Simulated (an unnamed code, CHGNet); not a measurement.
## How the lattice constant a of zinc-blende MgS (metastable phase) moves with the method

No measured value is used here.

```csv
level (code),value (Å)
CHGNet-r²SCAN,5.658
LDA (unnamed code),[?]
PBE (unnamed code),5.697
PBEsol-D3(BJ) (unnamed code),5.598
rVV10 (unnamed code),[?]
r²SCAN (unnamed code),5.662
r²SCAN-D4 (unnamed code),5.644
r²SCAN0 (unnamed code),5.645
Hartree–Fock (unnamed code),[?]
```

Q: Complete the blanks.

A: 
- LDA (unnamed code), value (Å): 5.594
- rVV10 (unnamed code), value (Å): 5.684
- Hartree–Fock (unnamed code), value (Å): 5.735

Cutoffs and k meshes differ between the levels. The unnamed code's density-functional and Hartree–Fock values are scalar-relativistic unless marked +SOC, with PAW data made under PBE.

Machine-learned potentials (CHGNet-r²SCAN) are trained on DFT data: a solid inside that data is no test of them.
